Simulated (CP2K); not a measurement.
**GFN0-xTB run of C3H6F2 (1,3-difluoropropane)**

Aim: the energy difference between two shapes of C3H6F2 (1,3-difluoropropane) at GFN0-xTB, from 2 runs. 

The calculation is run with CP2K 2026.2.

3 further runs of the same task are left out: 1 that didn't finish, 2 set aside as unsound or not needed.

**1. The system as given**

C3H6F2 has 11 atoms, charge 0, and is taken as a singlet. As SMILES, `FCCCF`. The shape is that of a PBE0-D4/def2-TZVP optimisation. This is one conformer, not always the lowest.

Bond lengths: F1–C2 1.383 Å, C2–C3 1.509 Å, C3–C4 1.507 Å, C4–F5 1.386 Å, C2–H6 1.096 Å, C2–H7 1.093 Å, C3–H8 1.093 Å, C3–H9 1.095 Å, C4–H10 1.095 Å, C4–H11 1.093 Å. Some angles: F1–C2–C3 109.8°, C2–C3–C4 112.4°, C3–C4–F5 110.3°, F1–C2–H6 107.7°, F1–C2–H7 107.9°, C3–C2–H6 111.1°, C3–C2–H7 111.3°, C2–C3–H8 109.6°, C2–C3–H9 109.3°, C4–C3–H8 109.6°.

**2. Energy and forces at GFN0-xTB**

The input, mol.inp:

```
&GLOBAL
 PROJECT_NAME mol
 RUN_TYPE ENERGY_FORCE
 PRINT_LEVEL MEDIUM
&END GLOBAL

&FORCE_EVAL
 METHOD QUICKSTEP
 &DFT
  CHARGE 0
  MULTIPLICITY 1
  &QS
   METHOD XTB
   EPS_DEFAULT 1.0E-10
   &XTB
    GFN_TYPE 0
    CHECK_ATOMIC_CHARGES F
   &END XTB
  &END QS
  &POISSON
   PERIODIC NONE
   POISSON_SOLVER ANALYTIC
  &END POISSON
  &SCF
   SCF_GUESS ATOMIC
   EPS_SCF 1.0E-07
   MAX_SCF 150
   ADDED_MOS 4
   &DIAGONALIZATION
    ALGORITHM STANDARD
   &END DIAGONALIZATION
   &MIXING
    METHOD DIRECT_P_MIXING
    ALPHA 0.4
   &END MIXING
   &SMEAR ON
    METHOD FERMI_DIRAC
    ELECTRONIC_TEMPERATURE [K] 300
   &END SMEAR
  &END SCF
  &PRINT
   &MOMENTS
    PERIODIC F
    REFERENCE COM
    MAX_MOMENT 1
   &END MOMENTS
   &MO ON
    ENERGIES T
    OCCUPATION_NUMBERS T
    NDIGITS 6
    &EACH
     QS_SCF 0
    &END EACH
    ADD_LAST NUMERIC
   &END MO
   &HIRSHFELD OFF
   &END HIRSHFELD
  &END PRINT
 &END DFT
 &SUBSYS
  &CELL
   ABC [angstrom] 11.9 11.6 10.9
   PERIODIC NONE
  &END CELL
  &COORD
   F     -1.964400     1.432700    -0.107100
   C     -0.715300     1.000700     0.300600
   C     -0.375000    -0.298800    -0.387800
   C      0.967500    -0.838200     0.034700
   F      1.975600     0.040200    -0.331200
   H     -0.744500     0.875300     1.388600
   H      0.008000     1.781800     0.054100
   H     -0.388200    -0.154300    -1.471600
   H     -1.138100    -1.046200    -0.147100
   H      1.026200    -0.968100     1.120800
   H      1.173400    -1.798000    -0.445900
  &END COORD
  &TOPOLOGY
   &CENTER_COORDINATES
   &END CENTER_COORDINATES
  &END TOPOLOGY
 &END SUBSYS
 &PRINT
  &FORCES ON
  &END FORCES
 &END PRINT
&END FORCE_EVAL
```

Started as:

```bash
$ OMP_NUM_THREADS=1 cp2k.psmp -i mol.inp > mol.out 2>&1
```

Log:

```text
CP2K| version string:                                       CP2K version 2026.2
 CP2K| Input file name                                                   mol.inp

 GLOBAL| Basis set file name                                           BASIS_SET
 GLOBAL| Potential file name                                           POTENTIAL
 GLOBAL| Coordinate file name                                      __STD_INPUT__
 GLOBAL| Method name                                                        CP2K
 GLOBAL| Project name                                                        mol
 GLOBAL| Run type                                                   ENERGY_FORCE
 GLOBAL| FFT library                                                       FFTW3
 GLOBAL| Diagonalization library                                       ScaLAPACK
 GLOBAL| Global print level                                               MEDIUM
 GLOBAL| Total number of message passing processes                             1
 GLOBAL| Number of threads for this process                                    1
 GLOBAL| CPU model name                                                  UNKNOWN

 CELL| Volume [angstrom^3]:                                          1504.636000
 CELL| Vector a [angstrom]:      11.900     0.000     0.000   |a| =    11.900000
 CELL| Vector b [angstrom]:       0.000    11.600     0.000   |b| =    11.600000
 CELL| Vector c [angstrom]:       0.000     0.000    10.900   |c| =    10.900000
 CELL| Angle (b,c), alpha [degree]:                                    90.000000
 CELL| Angle (a,c), beta  [degree]:                                    90.000000
 CELL| Angle (a,b), gamma [degree]:                                    90.000000
 CELL| Numerically orthorhombic:                                             YES
 CELL| Periodicity                                                          NONE

 GENERATE|  Preliminary Number of Bonds generated:                             0
 GENERATE|  Achieved consistency in connectivity generation.

 xTB| Parameter file                                             xTB0_parameters
 xTB| Basis expansion STO-NG                                                   6
 xTB| Basis expansion STO-NG for Hydrogen                                      4
 xTB| Repulsive pair potential accuracy                               0.1000E-09
 xTB| Repulsive enhancement factor                                     -0.090000
 xTB| Halogen interaction potential                                            T
 xTB| Halogen interaction potential cutoff radius                         20.000
 xTB| Nonbonded interactions                                                   F
 xTB| vdW potential type:                                                  DFTD4
 xTB| D4 Dispersion: Parameter                                         dftd3.dat
 xTB| Huckel constants ks kp kd                        2.000     2.487     2.270
 xTB| Huckel constants ksp k2sh                                  2.243     1.124
 xTB| Mataga-Nishimoto exponent                                            2.000
 xTB| Repulsion potential exponent                                         1.500
 xTB| Coordination number scaling kcn(s) kcn(p) kc     0.006    -0.003    -0.005
 xTB| Electronegativity scaling                                            0.000
 xTB| Halogen potential scaling kxr kx2                          1.300     0.440
 xTB| SCC mixer:                                                       NONE
 xTB| tblite accuracy:                                                 1.000E+00
 xTB| tblite SCC mixer damping:                                            0.400
 xTB| tblite SCC mixer iterations:                                           250
 xTB| tblite SCC mixer memory:                                               250
 xTB| tblite SCC mixer solver:                                         GVD
 xTB| tblite SCC mixer omega0:                                         1.000E-02
 xTB| tblite SCC mixer min weight:                                     1.000E+00
 xTB| tblite SCC mixer max weight:                                     1.000E+05
 xTB| tblite SCC mixer weight factor:                                  1.000E-02

 vdW POTENTIAL|                                                   Pair Potential
 vdW POTENTIAL|          DFT-D4(Version 4.0)
 vdW POTENTIAL|          see
 vdW POTENTIAL|          E. Caldeweyher et al, PCCP 22: 8499 (2020)
 vdW POTENTIAL|          E. Caldeweyher et al, JCP 150: 154122 (2019)
 vdW POTENTIAL|          E. Caldeweyher et al, JCP 147: 034112 (2017)

 ATOMIC KIND INFORMATION

  1. Atomic kind: F                                     Number of atoms:       2

     Orbital Basis Set                                           Fluorine_STO-6G

       Number of orbital shell sets:                                           2
       Number of orbital shells:                                               2
       Number of primitive Cartesian functions:                               12
       Number of Cartesian basis functions:                                    4
       Number of spherical basis functions:                                    4
       Norm type:                                                              2

     AE Potential information for                                       Fluorine
       Gaussian exponent of the core charge distribution:               3.858025
       Electronic configuration (s p d ...):                       2   5   0   0

  2. Atomic kind: C                                     Number of atoms:       3

     Orbital Basis Set                                             Carbon_STO-6G

       Number of orbital shell sets:                                           2
       Number of orbital shells:                                               2
       Number of primitive Cartesian functions:                               12
       Number of Cartesian basis functions:                                    4
       Number of spherical basis functions:                                    4
       Norm type:                                                              2

     AE Potential information for                                         Carbon
       Gaussian exponent of the core charge distribution:               3.373250
       Electronic configuration (s p d ...):                       2   2   0   0

  3. Atomic kind: H                                     Number of atoms:       6

     Orbital Basis Set                                           Hydrogen_STO-4G

       Number of orbital shell sets:                                           2
       Number of orbital shells:                                               2
       Number of primitive Cartesian functions:                               16
       Number of Cartesian basis functions:                                    2
       Number of spherical basis functions:                                    2
       Norm type:                                                              2

     AE Potential information for                                       Hydrogen
       Gaussian exponent of the core charge distribution:              12.500000
       Electronic configuration (s p d ...):                       1   0   0   0

 MOLECULE KIND INFORMATION

 All atoms are their own molecule, skipping detailed information

 TOTAL NUMBERS AND MAXIMUM NUMBERS

  Total number of            - Atomic kinds:                                   3
                             - Atoms:                                         11
                             - Shell sets:                                    22
                             - Shells:                                        22
                             - Primitive Cartesian functions:                156
                             - Cartesian basis functions:                     32
                             - Spherical basis functions:                     32

  Maximum angular momentum of the orbital basis functions:                     1

 MODULE QUICKSTEP: ATOMIC COORDINATES IN ANGSTROM

   Atom Kind Element         X             Y             Z       Z(eff)     Mass
      1    1 F     9      3.980000      7.240800      5.384400   7.0000  18.9984
      2    2 C     6      5.229100      6.808800      5.792100   4.0000  12.0107
      3    2 C     6      5.569400      5.509300      5.103700   4.0000  12.0107
      4    2 C     6      6.911900      4.969900      5.526200   4.0000  12.0107
      5    1 F     9      7.920000      5.848300      5.160300   7.0000  18.9984
      6    3 H     1      5.199900      6.683400      6.880100   1.0000   1.0079
      7    3 H     1      5.952400      7.589900      5.545600   1.0000   1.0079
      8    3 H     1      5.556200      5.653800      4.019900   1.0000   1.0079
      9    3 H     1      4.806300      4.761900      5.344400   1.0000   1.0079
     10    3 H     1      6.970600      4.840000      6.612300   1.0000   1.0079
     11    3 H     1      7.117800      4.010100      5.045600   1.0000   1.0079

                        added MOs                                         4    0
                        --------------------------------------------------------
                        Smear method:                                FERMI_DIRAC
                        Electronic temperature [K]:                        300.0
                        Electronic temperature [a.u.]:                  9.50E-04
                        Accuracy threshold:                             1.00E-10
                        --------------------------------------------------------
                        No outer SCF

 PW_GRID| Information for grid number                                          1
 PW_GRID| Cutoff [a.u.]                                                      1.0
 PW_GRID| spherical cutoff:                                                   NO
 PW_GRID|   Bounds   1             -6       5                Points:          12
 PW_GRID|   Bounds   2             -4       4                Points:           9
 PW_GRID|   Bounds   3             -4       4                Points:           9
 PW_GRID| Volume element (a.u.^3)   10.45         Volume (a.u.^3)     10153.7872
 PW_GRID| Grid span                                                    FULLSPACE

 POISSON| Solver                                                        ANALYTIC
 POISSON| Periodicity                                                       NONE

 EEQ| Molecular solver time[s]                                             0.000

 Extrapolation method: initial_guess

 Number of electrons:                                                         32
 Number of occupied orbitals:                                                 16
 Number of molecular orbitals:                                                20

 Number of orbital functions:                                                 32
 Number of independent orbital functions:                                     32

 MO| EIGENVALUES AND OCCUPATION NUMBERS
 MO|
 MO|  Index      Eigenvalue [a.u.]        Eigenvalue [eV]             Occupation
 MO|      1              -0.813432             -22.134614               2.000000
 MO|      2              -0.813119             -22.126088               2.000000
 MO|      3              -0.624732             -16.999815               2.000000
 MO|      4              -0.599055             -16.301113               2.000000
 MO|      5              -0.591752             -16.102393               2.000000
 MO|      6              -0.557430             -15.168431               2.000000
[... 12 lines of this table left out ...]
 MO|     19              -0.114078              -3.104209               0.000000
 MO|     20              -0.106656              -2.902256               0.000000
 MO| Sum:                                                              32.000000
 MO| E(Fermi):           -0.171258 a.u.         -4.660170 eV
 MO| Band gap:            0.290172 a.u.          7.895989 eV

 Diagonalization                       Time:      0.00            -17.4080854388
  Core Hamiltonian energy:                                    -17.48411935983468
  Repulsive potential energy:                                   0.13424653931634
  SRB Correction energy:                                       -0.02578127376482
  Charge equilibration energy:                                 -0.05595074540500
  Dispersion energy:                                           -0.00226187285117
  Electronic entropic energy:                                  -0.00000000000000
  Fermi energy:                                                -0.17125811259970

  Total energy:                                               -17.40808543877451

 MULLIKEN POPULATION ANALYSIS

  # Atom   Element   Kind        Atomic population                    Net charge
       1     F          1                 7.312368                     -0.312368
       5     F          1                 7.317577                     -0.317577
       2     C          2                 3.589168                      0.410832
       3     C          2                 3.913661                      0.086339
       4     C          2                 3.576092                      0.423908
       6     H          3                 1.052424                     -0.052424
       7     H          3                 1.054247                     -0.054247
       8     H          3                 1.045581                     -0.045581
       9     H          3                 1.035858                     -0.035858
      10     H          3                 1.052400                     -0.052400
      11     H          3                 1.050623                     -0.050623
 # Total charge                          32.000000                     -0.000000

 TB_DIPOLE| Dipole type                                             non-periodic
 TB_DIPOLE| Ref. Point [Bohr]      11.20199968      11.56630193      10.17790861
 TB_DIPOLE| Moment [a.u.]           0.10208594      -0.73045662       0.38516913
 TB_DIPOLE| Moment [Debye]          0.25947655      -1.85663535       0.97900219
 TB_DIPOLE| Derivative [a.u.]       0.00000000       0.00000000       0.00000000

 MO| EIGENVALUES AND OCCUPATION NUMBERS
 MO|
 MO|  Index      Eigenvalue [a.u.]        Eigenvalue [eV]             Occupation
 MO|      1              -0.813432             -22.134614               2.000000
 MO|      2              -0.813119             -22.126088               2.000000
 MO|      3              -0.624732             -16.999815               2.000000
 MO|      4              -0.599055             -16.301113               2.000000
 MO|      5              -0.591752             -16.102393               2.000000
 MO|      6              -0.557430             -15.168431               2.000000
[... 12 lines of this table left out ...]
 MO|     19              -0.114078              -3.104209               0.000000
 MO|     20              -0.106656              -2.902256               0.000000
 MO| Sum:                                                              32.000000
 MO| E(Fermi):           -0.171258 a.u.         -4.660170 eV
 MO| Band gap:            0.290172 a.u.          7.895989 eV

 EEQ| Molecular solver time[s]                                             0.000
 EEQ| Molecular solver time[s]                                             0.000

 ENERGY| Total FORCE_EVAL ( QS ) energy [hartree]            -17.408085438774513

 FORCES| Atomic forces [hartree/bohr]
 FORCES|   Atom     x               y               z               |f|
 FORCES|      1  1.68813806E-02 -6.28248340E-03  4.86895578E-03   1.86589748E-02
 FORCES|      2 -7.43856802E-03  3.79142703E-03  2.04021825E-04   8.35157698E-03
 FORCES|      3 -3.82111140E-03 -3.17717289E-04 -2.87439716E-03   4.79207634E-03
 FORCES|      4  1.11658244E-02  5.90600011E-03 -1.21114095E-04   1.26321471E-02
 FORCES|      5 -1.63326366E-02 -1.15474154E-02  4.51461890E-03   2.05055993E-02
 FORCES|      6 -2.57454461E-03 -4.87627569E-04 -2.62620895E-03   3.70985634E-03
[... 4 lines of this table left out ...]
 FORCES|     11  1.08411346E-03  2.55981786E-03 -1.65852941E-03   3.23708036E-03
 FORCES| Sum    -3.28079577E-16 -5.11743425E-17 -3.47595216E-16
 FORCES| Total atomic force                                       4.80705166E-16

 MEMORY| Estimated peak process memory [MiB]                                 140

 -------------------------------------------------------------------------------
 ----                             MULTIGRID INFO                            ----
 -------------------------------------------------------------------------------
 total grid count     :          1640              cutoff [a.u.]            1.00

 -------------------------------------------------------------------------------
 -                                                                             -
 -                                T I M I N G                                  -
 -                                                                             -
 -------------------------------------------------------------------------------
 SUBROUTINE                       CALLS  ASD         SELF TIME        TOTAL TIME
                                MAXIMUM       AVERAGE  MAXIMUM  AVERAGE  MAXIMUM
 CP2K                                 1  1.0    0.003    0.003    0.018    0.018
 qs_forces                            1  2.0    0.000    0.000    0.008    0.008
 qs_init_subsys                       1  2.0    0.001    0.001    0.006    0.006
 qs_energies                          1  3.0    0.000    0.000    0.006    0.006
 build_gfn0_xtb_matrices              2  4.0    0.002    0.002    0.003    0.003
 parser_read_line                   370  3.0    0.000    0.000    0.002    0.002
 parser_read_line_low                 3  4.0    0.002    0.002    0.002    0.002
 cp_dbcsr_plus_fm_fm_t                3  7.0    0.000    0.000    0.002    0.002
 qs_energies_init_hamiltonians        1  4.0    0.000    0.000    0.002    0.002
 init_scf_run                         1  4.0    0.000    0.000    0.002    0.002
 dbcsr_multiply_generic               3  8.0    0.000    0.000    0.002    0.002
 calculate_dm_sparse                  2  6.5    0.000    0.000    0.001    0.001
 scf_env_initial_rho_setup            1  5.0    0.000    0.000    0.001    0.001
 do_nonscf                            1  4.0    0.000    0.000    0.001    0.001
 calculate_first_density_matrix       1  6.0    0.000    0.000    0.001    0.001
 -------------------------------------------------------------------------------

 -------------------------------------------------------------------------------
```

Wall time 0.26 s (1 thread of Arm Neoverse V1, shared host).

(Continued in part 2 of 2.)
